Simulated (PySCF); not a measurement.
The multiplicity was assumed; other spin states weren't computed. The geometry has D3d symmetry (within 0.05 Å) and had no frequency check at the DFT level, so a distortion to lower symmetry isn't ruled out.

Delta-SCF ions had no search for a lower state. Excitations are Tamm–Dancoff values on a coarser integration grid. The basis has no diffuse functions, so Rydberg states are missing or too high.

# C20 cage (charge 0, multiplicity 1)

All values below come from PBE0-D3(BJ)/def2-SVP // CAM-B3LYP-D3(BJ)/def2-SVP (PySCF).

```json
{
 "HOMO": "-5.65 eV",
 "dipole_moment": "0.00 D",
 "LUMO": "-3.39 eV",
 "HOMO–LUMO gap": "2.26 eV",
 "S1 excitation (TDA)": "1.19 eV",
 "S1 oscillator strength": "0.000",
 "T1 excitation (TDA)": "0.71 eV",
 "S1–T1 gap (TDA)": "0.48 eV",
 "vertical ionisation energy (Delta-SCF)": "7.26 eV",
 "total_energy": "-760.1248 Ha",
 "cost": "about 26 core-minutes (a rough figure)"
}
```

Bonded distances (Å): C1–C2 1.400, C1–C3 1.445, C1–C6 1.514, C2–C5 1.513, C2–C7 1.445, C3–C4 1.446, C3–C9 1.440, C4–C5 1.399, C4–C11 1.513, C5–C13 1.446, C6–C8 1.400, C6–C10 1.445, C7–C8 1.445, C7–C15 1.440, C8–C16 1.513, C9–C10 1.440, C9–C12 1.440, C10–C18 1.446, C11–C12 1.445, C11–C14 1.400, C12–C19 1.445, C13–C14 1.445, C13–C15 1.440, C14–C20 1.514, C15–C17 1.440, C16–C17 1.446, C16–C18 1.399, C17–C20 1.445, C18–C19 1.513, C19–C20 1.400. Bond angles (°): C2–C1–C3 105.9, C2–C1–C6 108.2, C3–C1–C6 106.5, C1–C2–C5 108.3, C1–C2–C7 106.0, C5–C2–C7 106.6, C1–C3–C4 111.5, C1–C3–C9 109.2, C4–C3–C9 109.2, C3–C4–C5 105.9, C3–C4–C11 106.5, C5–C4–C11 108.1, C2–C5–C4 108.2, C2–C5–C13 106.5, C4–C5–C13 106.0, C1–C6–C8 108.2, C1–C6–C10 106.6, C8–C6–C10 105.9, C2–C7–C8 111.4, C2–C7–C15 109.1, C8–C7–C15 109.1, C6–C8–C7 106.0, C6–C8–C16 108.3, C7–C8–C16 106.6, C3–C9–C10 108.5, C3–C9–C12 108.5, C10–C9–C12 108.5, C6–C10–C9 109.2, C6–C10–C18 111.5, C9–C10–C18 109.2, C4–C11–C12 106.6, C4–C11–C14 108.3, C12–C11–C14 106.0, C9–C12–C11 109.1, C9–C12–C19 109.1, C11–C12–C19 111.4, C5–C13–C14 111.5, C5–C13–C15 109.2, C14–C13–C15 109.2, C11–C14–C13 105.9, C11–C14–C20 108.2, C13–C14–C20 106.6, C7–C15–C13 108.5, C7–C15–C17 108.5, C13–C15–C17 108.5, C8–C16–C17 106.5, C8–C16–C18 108.1, C17–C16–C18 105.9, C15–C17–C16 109.2, C15–C17–C20 109.2, C16–C17–C20 111.5, C10–C18–C16 106.0, C10–C18–C19 106.5, C16–C18–C19 108.2, C12–C19–C18 106.6, C12–C19–C20 106.0, C18–C19–C20 108.3, C14–C20–C17 106.5, C14–C20–C19 108.2, C17–C20–C19 105.9.
